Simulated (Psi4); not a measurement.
**Si3H8 (trisilane) at HSE06/6-31G(d) (spherical functions)**

What is the energy change on altering one bond length of Si3H8 (trisilane) at HSE06/6-31G* (spherical functions)? 

The calculation is run with Psi4 1.11.

2 further runs of the same task are left out: 2 set aside as unsound or not needed.

### Step 1. Starting point

Si3H8: 11 atoms, total charge 0, spin state singlet. As SMILES, `[SiH3][SiH2][SiH3]`. The coordinates come from a PBE0-D4/def2-TZVP relaxation.

Bond lengths: Si1–Si2 2.338 Å, Si2–Si3 2.338 Å, Si1–H4 1.488 Å, Si1–H5 1.488 Å, Si1–H6 1.488 Å, Si2–H7 1.490 Å, Si2–H8 1.490 Å, Si3–H9 1.488 Å, Si3–H10 1.488 Å, Si3–H11 1.488 Å. Some angles: Si1–Si2–Si3 110.4°, Si1–Si2–H7 109.6°, Si1–Si2–H8 109.6°, Si3–Si2–H7 109.6°, Si3–Si2–H8 109.6°, Si2–Si1–H4 111.2°, Si2–Si1–H5 109.8°, Si2–Si1–H6 109.8°, Si2–Si3–H9 109.8°, Si2–Si3–H10 109.8°.

### Step 2. Energy and gradient at HSE06/6-31G(d) (spherical functions)

calc.in

```
memory 2200 MB

molecule {
  Si    -1.292570     1.366730    -0.525270
  Si    -0.462570    -0.807300    -0.296320
  Si     1.631930    -0.774400     0.742750
  H     -2.625850     1.367720    -1.185120
  H     -0.354030     2.180440    -1.344070
  H     -1.422540     2.000090     0.814640
  H     -0.343400    -1.440160    -1.640160
  H     -1.410380    -1.620800     0.516390
  H      1.515950    -0.154940     2.090430
  H      2.583820     0.031780    -0.068050
  H      2.179610    -2.149160     0.894770
  symmetry c1
  no_reorient
  no_com
}

set basis 6-31G*
set reference rks
set puream true
set e_convergence 1e-09
set d_convergence 1e-08
set scf_type pk
set dft_radial_points 99
set dft_spherical_points 590

e_tot, wfn = gradient('hse06', return_wfn=True)
oeprop(wfn, 'MULLIKEN_CHARGES', 'MAYER_INDICES', 'QUADRUPOLE')
```

The run is started by

```sh
$ psi4 -n 1 calc.in calc.out
```

calc.out (excerpt; [...] marks lines left out):

```text
[...]
  Running in c1 symmetry.
[...]
  Nuclear repulsion =  193.117837117706443
[...]
  Multiplicity = 1
[...]
  Nalpha       = 25
  Nbeta        = 25
[...]
    Number of basis functions: 70
[...]
   @RKS iter   1:  -872.80818983062534   -4.91974e-01   4.02471e-03 DIIS/ADIIS
[...]
   @RKS iter   9:  -872.88263452469641   -2.72848e-12   4.24238e-09 DIIS
[...]
  @RKS Final Energy:  -872.88263452469641
   => Energetics <=
    Nuclear Repulsion Energy =            193.1178371177064435
    One-Electron Energy =               -1593.5298578763095065
    Two-Electron Energy =                 577.7137623101676809
    DFT Exchange-Correlation Energy =     -50.1843760762609321
    Empirical Dispersion Energy =           0.0000000000000000
    VV10 Nonlocal Energy =                  0.0000000000000000
    Total Energy =                       -872.8826345246964138
[...]
  -Total Gradient:
     Atom            X                  Y                   Z
    ------   -----------------  -----------------  -----------------
       1        0.000023506245     0.001243983409     0.000114160086
       2       -0.000721061850    -0.001261266055    -0.000461530620
       3        0.000992599730     0.000528921882     0.000534201846
       4        0.001109023359    -0.000346934746     0.000519530258
       5       -0.000559913574    -0.000971391291     0.000608086558
       6        0.000203228527    -0.000842928794    -0.000938298794
       7        0.000163342782     0.000820766622     0.001005639981
       8        0.000840766578     0.000933683299    -0.000359038410
       9       -0.000276217682    -0.000488757780    -0.001143594654
      10       -0.001041062525    -0.000619634321     0.000399367553
      11       -0.000734488013     0.001003025776    -0.000278657536
[...]
 Multipole Moments:
 ------------------------------------------------------------------------------------
     Multipole            Electronic (a.u.)      Nuclear  (a.u.)        Total (a.u.)
 ------------------------------------------------------------------------------------
 L = 1.  Multiply by 2.5417464519 to convert [e a0] to [Debye]
 Dipole X            :          3.0149256           -3.0268877           -0.0119621
 Dipole Y            :          5.2601967           -5.2810475           -0.0208508
 Dipole Z            :          1.9292124           -1.9368370           -0.0076246
 Magnitude           :                                                    0.0252187
 L = 2.  Multiply by 1.3450342976 to convert [e a0^2] to [Debye ang]
 Quadrupole XX       :       -350.5270801          316.2060884          -34.3209916
 Quadrupole XY       :        166.0624294         -165.9194298            0.1429996
[...]
  Mulliken Charges: (a.u.)
   Center  Symbol    Alpha    Beta     Spin     Total
       1    SI     6.92099  6.92099  0.00000  0.15803
       2    SI     6.99583  6.99583  0.00000  0.00833
       3    SI     6.92099  6.92099  0.00000  0.15803
       4     H     0.52134  0.52134  0.00000 -0.04268
       5     H     0.52181  0.52181  0.00000 -0.04363
       6     H     0.52182  0.52182  0.00000 -0.04364
       7     H     0.51612  0.51612  0.00000 -0.03224
       8     H     0.51612  0.51612  0.00000 -0.03224
       9     H     0.52181  0.52181  0.00000 -0.04362
      10     H     0.52183  0.52183  0.00000 -0.04365
      11     H     0.52134  0.52134  0.00000 -0.04268
[...]
```

It took 1.9 min on 1 thread of Intel Xeon Platinum 8175M at 2.50GHz (Skylake/Cascade Lake), shared host; peak memory 1.3 GiB.

### Step 3. The distorted shape: the energy at HSE06/6-31G(d) (spherical functions)

job.py

```python
import psi4

psi4.set_memory('2200 MB')
psi4.set_num_threads(1)
psi4.core.set_output_file('run.log', False)

mol = psi4.geometry("""
0 1
Si    -1.417083     1.692868    -0.559616
Si    -0.462570    -0.807300    -0.296320
Si     1.631930    -0.774400     0.742750
H     -2.750363     1.693858    -1.219466
H     -0.478543     2.506578    -1.378416
H     -1.547053     2.326228     0.780294
H     -0.343400    -1.440160    -1.640160
H     -1.410380    -1.620800     0.516390
H      1.515950    -0.154940     2.090430
H      2.583820     0.031780    -0.068050
H      2.179610    -2.149160     0.894770
symmetry c1
no_reorient
no_com
""")

psi4.set_options({
    'basis': '6-31G*',
    'reference': 'rks',
    'puream': True,
    'e_convergence': 1e-09,
    'd_convergence': 1e-08,
    'scf_type': 'pk',
    'dft_radial_points': 99,
    'dft_spherical_points': 590,
})

energy_value, wavefunction = psi4.energy("hse06", molecule=mol, return_wfn=True)
psi4.oeprop(wavefunction, "QUADRUPOLE", "WIBERG_LOWDIN_INDICES", "LOWDIN_CHARGES", title="HSE06")
print(f'hse06 energy: {energy_value:.10f} Eh')
```

The run is started by

```sh
$ python job.py
```

run.log (excerpt; [...] marks lines left out):

```text
[...]
  Running in c1 symmetry.
[...]
  Nuclear repulsion =  183.637830517280833
[...]
  Multiplicity = 1
[...]
  Nalpha       = 25
  Nbeta        = 25
[...]
    Number of basis functions: 70
[...]
   @RKS iter   1:  -872.80157508542163   -6.42759e-01   3.75572e-03 DIIS/ADIIS
[...]
   @RKS iter  10:  -872.86654988782050   -1.88720e-11   1.86183e-09 DIIS
[...]
    Orbital Energies [Eh]
    ---------------------
    Doubly Occupied:
       1A    -66.238859     2A    -66.236653     3A    -66.225818
       4A     -5.318926     5A     -5.316472     6A     -5.309383
       7A     -3.651993     8A     -3.651284     9A     -3.651281
      10A     -3.649541    11A     -3.648877    12A     -3.648766
      13A     -3.641860    14A     -3.641829    15A     -3.641818
      16A     -0.568508    17A     -0.533682    18A     -0.490053
      19A     -0.364432    20A     -0.354133    21A     -0.347774
      22A     -0.347402    23A     -0.335176    24A     -0.299775
      25A     -0.264720
[...]
  @RKS Final Energy:  -872.86654988782050
   => Energetics <=
    Nuclear Repulsion Energy =            183.6378305172808325
    One-Electron Energy =               -1574.4312847157307260
    Two-Electron Energy =                 568.0634333782579688
    DFT Exchange-Correlation Energy =     -50.1365290676286435
    Empirical Dispersion Energy =           0.0000000000000000
    VV10 Nonlocal Energy =                  0.0000000000000000
    Total Energy =                       -872.8665498878204971
[...]
 Multipole Moments:
 ------------------------------------------------------------------------------------
     Multipole            Electronic (a.u.)      Nuclear  (a.u.)        Total (a.u.)
 ------------------------------------------------------------------------------------
 L = 1.  Multiply by 2.5417464519 to convert [e a0] to [Debye]
 Dipole X            :          7.0146909           -7.0269107           -0.0122198
 Dipole Y            :         -5.2033766            5.1962480           -0.0071287
 Dipole Z            :          3.0335823           -3.0402141           -0.0066317
 Magnitude           :                                                    0.0156244
 L = 2.  Multiply by 1.3450342976 to convert [e a0^2] to [Debye ang]
 Quadrupole XX       :       -371.5995970          337.1548326          -34.4447643
 Quadrupole XY       :        205.5238698         -205.5625873           -0.0387174
[...]
```

The script printed:

```text
hse06 energy: -872.8665498878 Eh
```

Run time: 92 s. Hardware: 1 thread of Intel Xeon Platinum 8175M at 2.50GHz (Skylake/Cascade Lake), shared host; peak memory 1.3 GiB.

### Step 4. Results

Level: HSE06/6-31G* (spherical functions).

```
                                                           quantity          value
                                          first shape: total energy  -872.88263 Eh
                                         first shape: dipole moment         0.06 D
                                           first shape: HOMO energy       -7.60 eV
                                           first shape: LUMO energy       -0.23 eV
                                         first shape: HOMO–LUMO gap        7.37 eV
                              first shape: largest force on an atom     0.078 eV/Å
                                      distorted shape: total energy  -872.86655 Eh
                                     distorted shape: dipole moment         0.04 D
                                       distorted shape: HOMO energy       -7.20 eV
                                       distorted shape: LUMO energy       -1.00 eV
                                     distorted shape: HOMO–LUMO gap        6.21 eV
energy change with the Si1–Si2 bond stretched from 2.338 to 2.689 Å       0.438 eV
```

With the Si1–Si2 bond stretched from 2.338 to 2.689 Å the energy rises by 0.44 eV (42.2 kJ/mol). The first shape isn't relaxed at this level, so the change isn't measured from a minimum.
